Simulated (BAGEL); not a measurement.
# HO− (hydroxide): B3LYP/6-31G(d) (density fitting with qzvpp-jkfit, spherical functions)

What is the energy change on altering one bond length of HO− (hydroxide) at B3LYP/6-31G* (density fitting with qzvpp-jkfit, spherical functions)? 

The calculation is run with BAGEL 1.2.2.

## 1. The system as given

HO− has 2 atoms, charge -1, and is taken as a singlet. SMILES: `[OH-]`. The coordinates come from a PBE0-D4/def2-TZVPD relaxation.

Bond lengths: O1–H2 0.964 Å.

## 2. The energy at B3LYP/6-31G(d) (density fitting with qzvpp-jkfit, spherical functions)

calc.json reads:

```json
{ "bagel": [

{
  "title": "molecule",
  "basis": "6-31gs.json",
  "df_basis": "qzvpp-jkfit",
  "angstrom": true,
  "geometry": [
    { "atom": "O", "xyz": [    0.411800,   -0.131800,    0.212500 ] },
    { "atom": "H", "xyz": [   -0.411800,    0.131800,   -0.212500 ] }
  ]
},
{ "title": "ks", "xc_func": "b3lyp", "charge": -1 },
{ "title": "print", "file": "orbitals.molden", "orbitals": true }

]}
```

The basis set 6-31G* is read from a file made from the Basis Set Exchange's data (not shown).

Command:

```bash
BAGEL_NUM_THREADS=1 BAGEL calc.json > calc.out
```

What it wrote:

```text
* using 1 threads per process

  ===============================================================
  ===============================================================

  *** Geometry ***

  { "atom" : "O", "xyz" : [      0.778189,     -0.249066,      0.401567 ] },
  { "atom" : "H", "xyz" : [     -0.778189,      0.249066,     -0.401567 ] },

  Number of auxiliary basis functions:       95

  Since a DF basis is specified, we compute 2- and 3-index integrals:
    o Being stored without compression. Storage requirement is 0.000 GB

  Number of basis functions:       16
  Number of electrons      :        9

    * METHOD: MOLECULE                             0.01

  *** Kohn-Sham DFT ***

    * Removing 1506 points whose weight is below 1.00e-10
    * Grid points: 28306

  === Nuclear Repulsion ===
     4.3935670399

       - DIIS with orbital gradients will be used.

  === KS iteration (b3lyp / 6-31gs.json) ===
      0        -69.31278137          0.27711094           0.02
      1        -70.72139376          0.27613753           0.02
      2        -72.17352890          0.29529683           0.02
      3        -75.58323226          0.07593568           0.02
      4        -75.66670114          0.04552979           0.02
      5        -75.70918528          0.01732066           0.02
      6        -75.71627848          0.00156122           0.02
      7        -75.71632940          0.00026012           0.02
      8        -75.71633101          0.00000187           0.02
      9        -75.71633101          0.00000060           0.02
     10        -75.71633101          0.00000002           0.02
     11        -75.71633101          0.00000000           0.02
    * SCF iteration converged.

    * Permanent dipole moment:
           (    0.423173,    -0.135440,     0.218368) a.u.

    * METHOD: KS                                   0.24

    * METHOD: PRINT                                0.00

  ===============================================================
```

Run time: 0.38 s. Hardware: 1 thread of Arm Neoverse V1, shared host.

## 3. The distorted shape

job.json reads:

```json
{ "bagel" : [

{
  "title" : "molecule",
  "basis" : "6-31gs.json",
  "df_basis" : "qzvpp-jkfit",
  "angstrom" : true,
  "geometry" : [
    { "atom" : "O", "xyz" : [       0.823580,      -0.263594,       0.424990 ] },
    { "atom" : "H", "xyz" : [      -0.411800,       0.131800,      -0.212500 ] }
  ]
},

{
  "title" : "ks",
  "xc_func" : "b3lyp",
  "charge" : -1
},

{
  "title" : "print",
  "file" : "orbitals.molden",
  "orbitals" : true
}

]}
```

The basis set 6-31G* is read from a file made from the Basis Set Exchange's data (not shown).

Command:

```bash
BAGEL_NUM_THREADS=1 BAGEL job.json > job.out
```

What it wrote:

```text
* using 1 threads per process

  ===============================================================
  ===============================================================

  *** Geometry ***

  { "atom" : "O", "xyz" : [      1.556341,     -0.498120,      0.803115 ] },
  { "atom" : "H", "xyz" : [     -0.778189,      0.249066,     -0.401567 ] },

  Number of auxiliary basis functions:       95

  Since a DF basis is specified, we compute 2- and 3-index integrals:
    o Being stored without compression. Storage requirement is 0.000 GB

  Number of basis functions:       16
  Number of electrons      :        9

    * METHOD: MOLECULE                             0.01

  *** Kohn-Sham DFT ***

    * Removing 1015 points whose weight is below 1.00e-10
    * Grid points: 28797

  === Nuclear Repulsion ===
     2.9290916036

       - DIIS with orbital gradients will be used.

  === KS iteration (b3lyp / 6-31gs.json) ===
      0        -68.93036091          0.23845869           0.02
      1        -69.46909478          0.26764323           0.02
      2        -71.45718626          0.26395553           0.02
      3        -75.39831000          0.08423694           0.02
      4        -75.54754872          0.06916720           0.02
      5        -75.50762096          0.08075511           0.02
      6        -75.50950805          0.08025485           0.02
      7        -75.63862575          0.02770270           0.02
      8        -75.65832015          0.00311846           0.02
      9        -75.65855881          0.00010796           0.02
     10        -75.65855929          0.00002334           0.02
     11        -75.65855930          0.00000139           0.02
     12        -75.65855930          0.00000024           0.02
     13        -75.65855930          0.00000001           0.02
     14        -75.65855930          0.00000000           0.02
    * SCF iteration converged.

    * Permanent dipole moment:
           (   -0.073411,     0.023496,    -0.037881) a.u.

    * METHOD: KS                                   0.30

    * METHOD: PRINT                                0.00

  ===============================================================
```

Wall time 0.44 s (1 thread of Arm Neoverse V1, shared host).

## 4. What came out

Level: B3LYP/6-31G* (density fitting with qzvpp-jkfit, spherical functions).

```
                                                         quantity         value
                                        first shape: total energy  -75.71633 Eh
                                         first shape: HOMO energy       4.50 eV
                                         first shape: LUMO energy      11.46 eV
                                       first shape: HOMO–LUMO gap       6.96 eV
                                    distorted shape: total energy  -75.65856 Eh
                                     distorted shape: HOMO energy       3.43 eV
                                     distorted shape: LUMO energy       8.21 eV
                                   distorted shape: HOMO–LUMO gap       4.78 eV
energy change with the O1–H2 bond stretched from 0.964 to 1.445 Å      1.572 eV
```

What this shows: One bond (distorted shape) is far stretched, which a spin-restricted single reference describes badly; a broken-symmetry solution may lie lower. With the O1–H2 bond stretched from 0.964 to 1.445 Å the energy rises by 1.57 eV (36 kcal/mol). The first shape isn't relaxed at this level, so the change isn't measured from a minimum. A restricted reference can't describe the breaking bond well at this length. The HOMO of this anion lies above zero, so its frontier levels hang on the basis. The HOMO (first shape) lies at positive energy, 4.50 eV: either the electron is unbound or self-interaction and a compact basis push the level up; values depend on the basis. The HOMO (distorted shape) lies at positive energy, 3.43 eV: either the electron is unbound or self-interaction and a compact basis push the level up; values depend on the basis.
